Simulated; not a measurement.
in.yaml

```yaml
crystal:
  periodic: [false, false, false]
  atoms:
    - {symbol: Li, position_ang: [0.000000, 0.000000, 0.000000]}
    - {symbol: Li, position_ang: [0.000000, 0.000000, 3.779000]}
basis:
  gaussian: {orbitals: STO-3G}
total_charge: -1
magnetization: {spin_polarized: false, initial_magnetization: 1}
correlation: {method: bccd_t, electrons: outside_noble_gas}
```

```sh
$ dft run in.yaml --threads 1 --pin off --events-out ev --progress --plain --max-ram 2393MiB
```

Task: Roughly how long does this take on 1 thread of Arm Neoverse V1, shared host, and how much host memory?

Result: 0.42 s wall and 0.19 GiB.

```
119 factors; integrals over basis functions are off by at most 6.0e-4 eV
mean field evaluation 1: about -396.1086 eV, gradient 1.1e0 eV
mean field evaluation 2: about -396.1201 eV, gradient 1.2e0 eV
mean field evaluation 4: about -396.1675 eV, gradient 7.9e-2 eV
mean field evaluation 8: about -396.1674 eV, gradient 1.0e-7 eV
mean field evaluation 16: about -396.3434 eV, gradient 1.9e-1 eV
mean field evaluation 32: about -396.1674 eV, gradient 2.1e-4 eV
mean field evaluation 64: about -384.5556 eV, gradient 5.9e-2 eV
mean field evaluation 96: about -391.1693 eV, gradient 1.4e-3 eV
mean field evaluation 128: about -393.8389 eV, gradient 1.5e-1 eV
mean field evaluation 160: about -394.6473 eV, gradient 2.6e0 eV
mean field evaluation 192: about -394.6945 eV, gradient 2.1e-2 eV
mean field -396.34482010 eV, -14.5654034865 hartree, gradient 2.5e-6 eV, S^2 0.750000; 7 other end points of the search recorded, 0 dependent functions left out
mean field evaluation 224: about -396.0803 eV, gradient 2.0e0 eV
mean field evaluation 256: about -396.8688 eV, gradient 3.4e-4 eV
mean field evaluation 288: about -396.0947 eV, gradient 6.4e-4 eV
determinant -396.34482010 eV, -14.5654034865 hartree, with singles and doubles -397.45292569 eV, -14.6061256158 hartree
determinant -396.16736983 eV, -14.5588823093 hartree, with singles and doubles -397.51854549 eV, -14.6085370989 hartree
determinant -394.69448708 eV, -14.5047548666 hartree, with singles and doubles -396.19081582 eV, -14.5597439336 hartree
determinant -394.15249293 eV, -14.4848369489 hartree, with singles and doubles -395.59204635 eV, -14.5377395616 hartree
determinant -393.83842351 eV, -14.4732951108 hartree, with singles and doubles -396.45118476 eV, -14.5693123157 hartree
determinant -396.34482010 eV, -14.5654034865 hartree, with singles and doubles -397.52243822 eV, -14.6086801544 hartree
determinant -396.16736983 eV, -14.5588823093 hartree, with singles and doubles -397.52677506 eV, -14.6088395302 hartree
determinant -396.09890777 eV, -14.5563663749 hartree, with singles and doubles -397.51803832 eV, -14.6085184609 hartree
determinant -396.09890777 eV, -14.5563663749 hartree, with singles and doubles -397.52498609 eV, -14.6087737865 hartree
unrestricted determinant -396.86875388 eV, -14.5846576977 hartree, S^2 1.2865
2 core orbitals not correlated: weight in the atoms' cores, before any rotation towards them, 1.000 or more for the frozen orbitals, at most 0.000 for the correlated occupied ones
reference -396.16736983 eV, -14.5588823093 hartree; 2, 1 occupied and 6, 7 virtual orbitals, 119 factors
second order -0.62472584 eV of doubles, -0.11558798 eV of singles
cycle   1  -1.37871081 eV  change   -1.9e-2 eV  update   1.4e-2
cycle   2  -1.37955074 eV  change   -8.4e-4 eV  update   5.7e-3
cycle   3  -1.37738228 eV  change    2.2e-3 eV  update   3.9e-3
cycle   4  -1.37529840 eV  change    2.1e-3 eV  update   1.9e-3
cycle   5  -1.37457264 eV  change    7.3e-4 eV  update   8.1e-4
cycle   6  -1.37434146 eV  change    2.3e-4 eV  update   2.2e-4
cycle   7  -1.37428180 eV  change    6.0e-5 eV  update   6.9e-5
cycle   8  -1.37430182 eV  change   -2.0e-5 eV  update   1.9e-5
cycle   9  -1.37429974 eV  change    2.1e-6 eV  update   4.2e-6
cycle  10  -1.37429686 eV  change    2.9e-6 eV  update   1.7e-6
perturbative correction -0.00993722 eV, -0.0003651861 hartree
WARN: these amplitudes may be one of several solutions (largest doubles amplitude 0.24, level shift 0.37 eV)
Total energy: -397.55160391 eV, -14.6097519737 hartree
```
